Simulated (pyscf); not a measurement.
This saddle point was located with ωB97X-D3(BJ)/def2-SVP in PySCF.

```
O
H 1 1.3918
Cl 2 1.4254 1 142.74
Si 1 1.6980 2 134.77 3 -178.98
H 4 1.4842 1 108.78 2 -120.03
H 4 1.4843 5 111.20 1 119.74
H 4 1.4869 5 110.64 6 123.34
Hf 1 2.0290 2 87.84 3 -0.10
Cl 8 2.3348 1 119.14 2 -76.42
Cl 8 2.3353 1 119.73 2 75.98
Cl 8 2.3416 1 90.91 2 179.77
```
Charge 0, spin multiplicity 1.

Surface: singlet, charge 0. Lowest wavenumbers (cm⁻¹): 501i, 27, 68, 83, 88.

Which two sides does it connect, and which bonds change?

Cl–Hf(Cl)(Cl)–Cl (SMILES [Cl][Hf]([Cl])([Cl])[Cl]) + HO–SiH₃ (SMILES O[SiH3]) ⇌ HCl (SMILES Cl) + H₃Si–O–Hf(Cl)(Cl)–Cl (SMILES [SiH3][O][Hf]([Cl])([Cl])[Cl]), a four-centre exchange read from left to right: Cl–Hf, H–O broken and Cl–H, Hf–O formed. At ωB97M-D3(BJ)/def2-TZVP it lies +7.5 kJ/mol from the left side and +16.5 kJ/mol from the right (each side as separated species at their lowest structures found; that of H₃Si–O–Hf(Cl)(Cl)–Cl keeps a small imaginary mode, 15i cm⁻¹, so it is not a strict minimum). On the reactant side the descent ends in an adduct with a Hf–O contact, 76.7 kJ/mol under the separated species and 69.7 kJ/mol under the saddle at ωB97X-D3(BJ)/def2-TZVP. On the product side the descent ends in an adduct with a Cl–Hf contact, 24.7 kJ/mol under the separated species and 17.9 kJ/mol under the saddle at ωB97X-D3(BJ)/def2-TZVP. What is counted as formed (Hf–O) is already present as a longer contact in the reactant adduct; forming that adduct is a step of its own. What is counted as broken (Cl–Hf) persists as a longer contact in the product adduct; parting that adduct is a step of its own. At ωB97X-D3(BJ)/def2-TZVP the barrier from the zero used here is -7.0 kJ/mol. One saddle was located; it need not be the lowest between these sides. Elements past Kr carry the def2 core potentials, without spin-orbit coupling.
